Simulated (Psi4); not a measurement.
# H2O3 (trioxidane): HSE06/cc-pVTZ

What is the energy change on altering one bond length of H2O3 (trioxidane) at HSE06/cc-pVTZ? 

The calculation is run with Psi4 1.11.

### 1 Starting point

H2O3: 5 atoms, total charge 0, spin state singlet. SMILES: `OOO`. The shape is that of a PBE0-D4/def2-TZVP optimisation. This is one conformer, not always the lowest.

Bond lengths: O1–O2 1.402 Å, O2–O3 1.402 Å, O1–H4 0.969 Å, O3–H5 0.969 Å. Angles: O1–O2–O3 107.8°, O2–O1–H4 102.4°, O2–O3–H5 102.4°.

### 2 Energy and forces at HSE06/cc-pVTZ

The input, input.dat:

```
memory 2200 MB

molecule {
  0 1
  O     -0.34228609     2.05791175    -0.50293171
  O      1.19345653    -0.08450855    -0.77490109
  O      0.11589690    -2.04188687     0.64989571
  H     -1.67866261     1.74038107    -1.71279107
  H      0.71155747    -1.67189739     2.34070926
  units bohr
  symmetry c1
}

set {
  basis                cc-pVTZ
  puream               true
  e_convergence        1e-09
  d_convergence        1e-08
  scf_type             pk
  dft_radial_points    99
  dft_spherical_points 590
}

energy_value, wavefunction = gradient('hse06', return_wfn=True)
oeprop(wavefunction, 'MULLIKEN_CHARGES', 'WIBERG_LOWDIN_INDICES', 'MAYER_INDICES')
```

On the command line:

```console
$ psi4 -i input.dat -o output.dat -n 1
```

output.dat:

```text
[...]
  Running in c1 symmetry.
[...]
  Nuclear repulsion =   80.017886940147577
[...]
  Multiplicity = 1
[...]
  Nalpha       = 13
  Nbeta        = 13
[...]
    Number of basis functions: 118
[...]
   @RKS iter   1:  -226.45269194270691   -4.06312e-01   5.02273e-03 DIIS/ADIIS
[...]
   @RKS iter  11:  -226.56631301206048   -7.27596e-12   1.73986e-09 DIIS
[...]
    Orbital Energies [Eh]
    ---------------------
    Doubly Occupied:
       1A    -19.318374     2A    -19.262541     3A    -19.262535
       4A     -1.215457     5A     -1.050186     6A     -0.847935
       7A     -0.595256     8A     -0.502136     9A     -0.495360
      10A     -0.451011    11A     -0.330270    12A     -0.321817
      13A     -0.295399
[...]
  @RKS Final Energy:  -226.56631301206048
   => Energetics <=
    Nuclear Repulsion Energy =             80.0178869401475765
    One-Electron Energy =                -470.6951784607974787
    Two-Electron Energy =                 184.3744610991516026
    DFT Exchange-Correlation Energy =     -20.2634825905621980
    Empirical Dispersion Energy =           0.0000000000000000
    VV10 Nonlocal Energy =                  0.0000000000000000
    Total Energy =                       -226.5663130120604762
[...]
 Multipole Moments:
 ------------------------------------------------------------------------------------
     Multipole            Electronic (a.u.)      Nuclear  (a.u.)        Total (a.u.)
 ------------------------------------------------------------------------------------
 L = 1.  Multiply by 2.5417464519 to convert [e a0] to [Debye]
 Dipole X            :          0.4329883           -0.7671202           -0.3341318
 Dipole Y            :         -0.0306566            0.0543230            0.0236663
 Dipole Z            :         -0.2811402            0.4980865            0.2169463
 Magnitude           :                                                    0.3990863
[...]
  -Total Gradient:
     Atom            X                  Y                   Z
    ------   -----------------  -----------------  -----------------
       1        0.002728091740    -0.002004923824     0.001062313979
       2       -0.002062092206     0.000148271856     0.001338231866
       3        0.000324293123     0.001784371479    -0.003053987284
       4       -0.001598856470    -0.000115500466    -0.001340593632
       5        0.000592189913     0.000188940296     0.002004665812
[...]
  Mulliken Charges: (a.u.)
   Center  Symbol    Alpha    Beta     Spin     Total
       1     O     4.10224  4.10224  0.00000 -0.20448
       2     O     4.02480  4.02480  0.00000 -0.04961
       3     O     4.10224  4.10224  0.00000 -0.20448
       4     H     0.38536  0.38536  0.00000  0.22928
       5     H     0.38536  0.38536  0.00000  0.22929
   Total alpha = 13.00000, Total beta = 13.00000, Total charge = -0.00000
  Mayer Bond Indices:
[...]
```

Wall time 87 s (1 thread of Intel Xeon Platinum 8259CL at 2.50GHz (Skylake/Cascade Lake), shared host); peak memory 0.88 GiB.

### 3 The distorted shape, same level

The input, run.py:

```python
import psi4

psi4.set_memory('2200 MB')
psi4.set_num_threads(1)
psi4.core.set_output_file('h2o3.out', False)

mol = psi4.geometry("""
O
O 1 1.402313
O 2 1.6127 1 107.838
H 1 0.968624 2 102.41694 3 -81.61931
H 3 0.968633 2 102.41667 1 -81.61955
symmetry c1
no_reorient
no_com
""")

options = {'basis': 'cc-pVTZ', 'puream': True, 'e_convergence': 1e-09, 'd_convergence': 1e-08, 'scf_type': 'pk', 'dft_radial_points': 99, 'dft_spherical_points': 590}
psi4.set_options(options)

e_tot, wfn = psi4.gradient("hse06", return_wfn=True)
psi4.oeprop(wfn, "WIBERG_LOWDIN_INDICES", "MULLIKEN_CHARGES", "MAYER_INDICES", title="HSE06")
print('gradient / Eh bohr^-1')
print(e_tot.np.round(6))
print(f'energy = {wfn.energy():.10f} Eh')
```

On the command line:

```console
$ python run.py
```

h2o3.out, shortened:

```text
[...]
  Running in c1 symmetry.
[...]
  Nuclear repulsion =   75.398038983274660
[...]
  Multiplicity = 1
[...]
  Nalpha       = 13
  Nbeta        = 13
[...]
    Number of basis functions: 118
[...]
   @RKS iter   1:  -226.42034186081901   -6.04374e-01   5.32461e-03 DIIS/ADIIS
[...]
   @RKS iter  11:  -226.55181245765263   -9.49285e-12   4.74474e-09 DIIS
[...]
  @RKS Final Energy:  -226.55181245765263
   => Energetics <=
    Nuclear Repulsion Energy =             75.3980389832746596
    One-Electron Energy =                -461.6160149736457470
    Two-Electron Energy =                 179.8605338715192374
    DFT Exchange-Correlation Energy =     -20.1943703388007876
    Empirical Dispersion Energy =           0.0000000000000000
    VV10 Nonlocal Energy =                  0.0000000000000000
    Total Energy =                       -226.5518124576526304
[...]
 Multipole Moments:
 ------------------------------------------------------------------------------------
     Multipole            Electronic (a.u.)      Nuclear  (a.u.)        Total (a.u.)
 ------------------------------------------------------------------------------------
 L = 1.  Multiply by 2.5417464519 to convert [e a0] to [Debye]
 Dipole X            :          0.0206481           -0.0000092            0.0206389
 Dipole Y            :          0.5902038           -0.8005394           -0.2103356
 Dipole Z            :          0.1314198           -0.5202844           -0.3888646
 Magnitude           :                                                    0.4425864
[...]
  -Total Gradient:
     Atom            X                  Y                   Z
    ------   -----------------  -----------------  -----------------
       1       -0.000540225891     0.002184996241    -0.022546908444
       2        0.005263891399     0.055068814782     0.004067375222
       3       -0.005955940837    -0.047942689812     0.016703777588
       4        0.001102540322     0.000002983655    -0.001182585185
       5        0.000128352524    -0.009328631901     0.002953899274
[...]
  Mulliken Charges: (a.u.)
   Center  Symbol    Alpha    Beta     Spin     Total
       1     O     4.08150  4.08150  0.00000 -0.16300
       2     O     4.02844  4.02844  0.00000 -0.05687
       3     O     4.12998  4.12998  0.00000 -0.25996
       4     H     0.38056  0.38056  0.00000  0.23888
[...]
```

On the terminal:

```text
gradient / Eh bohr^-1
[[-5.4000e-04  2.1850e-03 -2.2547e-02]
 [ 5.2640e-03  5.5069e-02  4.0670e-03]
 [-5.9560e-03 -4.7943e-02  1.6704e-02]
 [ 1.1030e-03  3.0000e-06 -1.1830e-03]
 [ 1.2800e-04 -9.3290e-03  2.9540e-03]]
energy = -226.5518124577 Eh
```

Wall time 1.7 min (1 thread of Intel Xeon Platinum 8259CL at 2.50GHz (Skylake/Cascade Lake), shared host); peak memory 0.89 GiB.

### 4 What came out

At HSE06/cc-pVTZ:

```
                                                         quantity          value
                                        first shape: total energy  -226.56631 Eh
                                       first shape: dipole moment         1.01 D
                                         first shape: HOMO energy       -8.04 eV
                                         first shape: LUMO energy        0.28 eV
                                       first shape: HOMO–LUMO gap        8.32 eV
                            first shape: largest force on an atom     0.183 eV/Å
                                    distorted shape: total energy  -226.55181 Eh
                                   distorted shape: dipole moment         1.12 D
                                     distorted shape: HOMO energy       -8.43 eV
                                     distorted shape: LUMO energy       -2.24 eV
                                   distorted shape: HOMO–LUMO gap        6.19 eV
                        distorted shape: largest force on an atom     2.852 eV/Å
energy change with the O2–O3 bond stretched from 1.402 to 1.613 Å       0.395 eV
```

**Reading.** With the O2–O3 bond stretched from 1.402 to 1.613 Å the energy rises by 0.39 eV (38.1 kJ/mol). The first shape isn't relaxed at this level, so the change isn't measured from a minimum.
